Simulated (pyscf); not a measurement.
Elementary routes open to H₃C–Br (SMILES CBr) + Cl• (SMILES [Cl]) in the gas phase (doublet surface):
A. H₃C–Cl (SMILES CCl) + Br• (SMILES [Br]) (Br–C broken; C–Cl formed)
B. •H₂C–Br (SMILES [CH2]Br) + HCl (SMILES Cl) (C–H broken; Cl–H formed)

Single points on ωB97X-D3(BJ)/def2-SVP structures (PySCF, gas phase). MP2 and CC: frozen core, UHF for open shells. ΔMP2 is the change of the MP2 total energy from the triple- to the quadruple-zeta basis.

Question: Rank the routes by free-energy barrier at 900 K, lowest first, for CCSD(T)/def2-TZVPP + ΔMP2(QZVPP) energies (ideal gas, 1 atm, RRHO with modes under 100 cm⁻¹ raised to 100, one conformer, R ln 2 for chiral ones without a mode under 150 cm⁻¹).

Answer: B (0.85 eV), A (1.61 eV)

Route B is the fastest of these, ahead of the next by 0.76 eV. The products of B lie at ΔG = -0.54 eV, lowest at this level, but spin-orbit coupling and orbital degeneracy, left out here, favour the products of A (a free Br atom) over those of B and can reverse that order. At 298 K B is still the fastest. Only these routes are compared; each barrier is that of the saddle found, and lower ones may exist. The CCSD(T) − MP2 part came from the unnamed code, without density fitting, on the same reference. A UHF reference is spin-contaminated (<S²> up to 0.95), which harms MP2 most. The frozen core leaves the outer d or s,p core shells of the metals and heavy elements correlated in the MP2 and CC values, and def2-TZVPP describes them poorly, which can shift differences by a few kcal/mol. Left out: orbital degeneracy and the spin-orbit lowering of Br, Cl, which is large for Br, Se, Te and I. Elements up to Kr have no core potential and no relativistic terms here.
